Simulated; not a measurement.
The gradient vanishes at this geometry of BH3 (point group D3h).

```xyz
4

B      0.0000     0.0000     0.0000
H     -1.1009    -0.3419    -0.3799
H      0.4689    -0.4796     1.0116
H      0.6320     0.8214    -0.6317
```
Charge 0, spin multiplicity 1.

### Question
Is this stationary point a minimum or a saddle point for PBE/cc-pVDZ, restricted? Give the evidence from the Hessian.

### Answer
Minimum. Harmonic wavenumbers (cm⁻¹): 1110, 1132, 1132, 2491, 2639, 2639.
